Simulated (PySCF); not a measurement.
O3, charge -1, doublet, at a GFN2-xTB geometry (a state made from the parent by changing its charge; the spin is typed, not shown lowest) (in this run its highest filled SCF level lies above zero, so its values depend strongly on the basis, on diffuse functions most of all). Base run: BLYP/STO-3G in PySCF.

PySCF was given this input:
```python
from pyscf import gto, scf, dft

mol = gto.M(
    atom='''
O     1.13637858   -0.23245903    0.05644501
O     0.00065138    0.46397079   -0.01013412
O    -1.13702995   -0.23151176   -0.04631090
''',
    basis='sto-3g',
    charge=-1,
    spin=1,
    verbose=4,
)

mf = dft.UKS(mol)
mf.xc = 'blyp'
mf.kernel()
mf.analyze()
```

The base run was repeated with changes; each row names its change, and settings that it needs were set with it.

| change | ΔE vs base (eV) | <S^2> | SCF cycles | outcome |
|---|---|---|---|---|
| base | 0.00 | 0.750 | 9 | converged |
| charge = 0; multiplicity = 3; reference = restricted open-shell | - | - | 15 | not converged |
| charge = 1; multiplicity = 2 | - | - | 16 | not converged |
| charge = -1; multiplicity = 4 | - | - | 11 | not converged |
| charge = 0; multiplicity = 3 | - | - | 11 | not converged |
| charge = -1; multiplicity = 4; reference = restricted open-shell | - | - | 50 | not converged |
| charge = 0; multiplicity = 1 | [?] | 0.000 | 9 | converged |
| charge = -1; multiplicity = 6 | 16.56 | 8.750 | 6 | converged |
| charge = -2; multiplicity = 1 | 18.35 | 0.000 | 6 | converged |
| reference = restricted open-shell | 0.00 | 0.750 | 9 | converged |

What belongs in the gaps?


- charge = 0; multiplicity = 1, ΔE vs base (eV): -4.57

Open shells are given as the SCF converged; they aren't shown to be the lowest states, and a large step between rows can be another state.

All states are at the same geometry, so the differences are vertical. Another spin state of an ion may lie lower. Anions depend strongly on diffuse functions, and one that lies above the neutral species isn't bound at this level. A row whose <S^2> is well above S(S+1) is a mixture of spin states.
